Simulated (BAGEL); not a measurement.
# BNH4 (SMILES BN) at HF/6-31G(d) (density fitting with qzvpp-jkfit, spherical functions)

Aim: the energy change on altering one bond length of BNH4 at HF/6-31G* (density fitting with qzvpp-jkfit, spherical functions), from 2 runs. 

Program for the calculation: BAGEL 1.2.2.

13 further runs of the same task are left out: 13 set aside as unsound or not needed.

### Step 1. The structure to begin with

BNH4: 6 atoms, total charge 0, spin state singlet. SMILES: `BN`. The shape is that of a PBE0-D4/def2-TZVP optimisation.

Bond lengths: B1–N2 1.385 Å, B1–H3 1.197 Å, B1–H4 1.197 Å, N2–H5 1.006 Å, N2–H6 1.006 Å. Angles: B1–N2–H5 123.2°, B1–N2–H6 123.2°, N2–B1–H3 119.0°, N2–B1–H4 119.0°, H5–N2–H6 113.5°, H3–B1–H4 122.0°.

### Step 2. A single-point energy at HF/6-31G(d) (density fitting with qzvpp-jkfit, spherical functions)

Input file input.json:

```json
{ "bagel" : [

{
  "title" : "molecule",
  "basis" : "6-31gs.json",
  "df_basis" : "qzvpp-jkfit",
  "angstrom" : true,
  "geometry" : [
    { "atom" : "B", "xyz" : [      -0.128200,      -0.679600,      -0.025600 ] },
    { "atom" : "N", "xyz" : [       0.146100,       0.677400,       0.010800 ] },
    { "atom" : "H", "xyz" : [       0.225800,      -1.368000,       0.887500 ] },
    { "atom" : "H", "xyz" : [      -0.712000,      -1.128700,      -0.969200 ] },
    { "atom" : "H", "xyz" : [      -0.121600,       1.313700,      -0.720800 ] },
    { "atom" : "H", "xyz" : [       0.632000,       1.121400,       0.771300 ] }
  ]
},

{
  "title" : "hf"
},

{
  "title" : "print",
  "file" : "orbitals.molden",
  "orbitals" : true
}

]}
```

The basis set 6-31G* is read from a file made from the Basis Set Exchange's data (not shown).

On the command line:

```bash
$ BAGEL_NUM_THREADS=1 BAGEL input.json > input.out
```

The log of the run:

```text
* using 1 threads per process

  ===============================================================
  ===============================================================

  *** Geometry ***

  { "atom" : "B", "xyz" : [     -0.242263,     -1.284258,     -0.048377 ] },
  { "atom" : "N", "xyz" : [      0.276089,      1.280100,      0.020409 ] },
  { "atom" : "H", "xyz" : [      0.426700,     -2.585145,      1.677132 ] },
  { "atom" : "H", "xyz" : [     -1.345485,     -2.132934,     -1.831523 ] },
  { "atom" : "H", "xyz" : [     -0.229791,      2.482533,     -1.362115 ] },
  { "atom" : "H", "xyz" : [      1.194307,      2.119139,      1.457546 ] },

  Number of auxiliary basis functions:      224

  Since a DF basis is specified, we compute 2- and 3-index integrals:
    o Being stored without compression. Storage requirement is 0.002 GB

  Number of basis functions:       36
  Number of electrons      :       16

    * METHOD: MOLECULE                             0.04

  *** RHF ***

  === Nuclear Repulsion ===
    32.3160930479

      * DIIS with orbital gradients will be used.

  === RHF iteration (6-31gs.json) ===
      0        -81.36386079          0.03744008           0.00
      1        -81.45545094          0.01935844           0.00
      2        -81.48700070          0.00278136           0.00
      3        -81.48779948          0.00042833           0.00
      4        -81.48781627          0.00005499           0.00
      5        -81.48781686          0.00000881           0.00
      6        -81.48781687          0.00000216           0.00
      7        -81.48781687          0.00000045           0.00
      8        -81.48781687          0.00000014           0.00
      9        -81.48781687          0.00000004           0.00
     10        -81.48781687          0.00000001           0.00
    * SCF iteration converged.

    * Permanent dipole moment:
           (   -0.144319,    -0.714645,    -0.019145) a.u.

    * METHOD: HF                                   0.07

    * METHOD: PRINT                                0.00

  ===============================================================
```

Wall time 0.24 s (1 thread of Arm Neoverse V1, shared host).

### Step 3. The distorted shape, same level

Input file hf.json:

```json
{ "bagel": [

{
  "title": "molecule",
  "basis": "6-31gs.json",
  "df_basis": "qzvpp-jkfit",
  "angstrom": true,
  "geometry": [
    { "atom": "B", "xyz": [      -0.169352,      -0.883187,      -0.031061 ] },
    { "atom": "N", "xyz": [       0.146100,       0.677400,       0.010800 ] },
    { "atom": "H", "xyz": [       0.184648,      -1.571587,       0.882039 ] },
    { "atom": "H", "xyz": [      -0.753152,      -1.332287,      -0.974661 ] },
    { "atom": "H", "xyz": [      -0.121600,       1.313700,      -0.720800 ] },
    { "atom": "H", "xyz": [       0.632000,       1.121400,       0.771300 ] }
  ]
},

{ "title": "hf" },

{ "title": "print", "file": "orbitals.molden", "orbitals": true }

]}
```

The basis set 6-31G* is read from a file made from the Basis Set Exchange's data (not shown).

On the command line:

```bash
$ BAGEL_NUM_THREADS=1 BAGEL hf.json > hf.out
```

The log of the run:

```text
* using 1 threads per process

  ===============================================================
  ===============================================================

  *** Geometry ***

  { "atom" : "B", "xyz" : [     -0.320029,     -1.668982,     -0.058697 ] },
  { "atom" : "N", "xyz" : [      0.276089,      1.280100,      0.020409 ] },
  { "atom" : "H", "xyz" : [      0.348934,     -2.969869,      1.666812 ] },
  { "atom" : "H", "xyz" : [     -1.423251,     -2.517658,     -1.841842 ] },
  { "atom" : "H", "xyz" : [     -0.229791,      2.482533,     -1.362115 ] },
  { "atom" : "H", "xyz" : [      1.194307,      2.119139,      1.457546 ] },

  Number of auxiliary basis functions:      224

  Since a DF basis is specified, we compute 2- and 3-index integrals:
    o Being stored without compression. Storage requirement is 0.002 GB

  Number of basis functions:       36
  Number of electrons      :       16

    * METHOD: MOLECULE                             0.04

  *** RHF ***

  === Nuclear Repulsion ===
    30.0578892934

      * DIIS with orbital gradients will be used.

  === RHF iteration (6-31gs.json) ===
      0        -81.33252263          0.03722585           0.00
      1        -81.42015425          0.02171502           0.00
      2        -81.46180391          0.00285701           0.00
      3        -81.46275828          0.00037973           0.00
      4        -81.46277578          0.00006968           0.00
      5        -81.46277691          0.00001825           0.00
      6        -81.46277701          0.00000710           0.00
      7        -81.46277703          0.00000145           0.00
      8        -81.46277703          0.00000058           0.00
      9        -81.46277703          0.00000006           0.00
     10        -81.46277703          0.00000001           0.00
     11        -81.46277703          0.00000000           0.00
    * SCF iteration converged.

    * Permanent dipole moment:
           (   -0.075822,    -0.375766,    -0.010061) a.u.

    * METHOD: HF                                   0.07

    * METHOD: PRINT                                0.00

  ===============================================================
```

Run time: 0.24 s. Hardware: 1 thread of Arm Neoverse V1, shared host.

### Step 4. Results

At HF/6-31G* (density fitting with qzvpp-jkfit, spherical functions):

| quantity | value |
| --- | --- |
| first shape: total energy | -81.48782 Eh |
| first shape: dipole moment | 1.85 D |
| first shape: HOMO energy | -11.80 eV |
| first shape: LUMO energy | 4.75 eV |
| first shape: HOMO–LUMO gap | 16.54 eV |
| distorted shape: total energy | -81.46278 Eh |
| distorted shape: dipole moment | 0.97 D |
| distorted shape: HOMO energy | -10.81 eV |
| distorted shape: LUMO energy | 3.84 eV |
| distorted shape: HOMO–LUMO gap | 14.65 eV |
| energy change with the B1–N2 bond stretched from 1.385 to 1.593 Å | 0.681 eV |

**Reading.** With the B1–N2 bond stretched from 1.385 to 1.593 Å the energy rises by 0.68 eV (65.7 kJ/mol). The first shape isn't relaxed at this level, so the change isn't measured from a minimum.
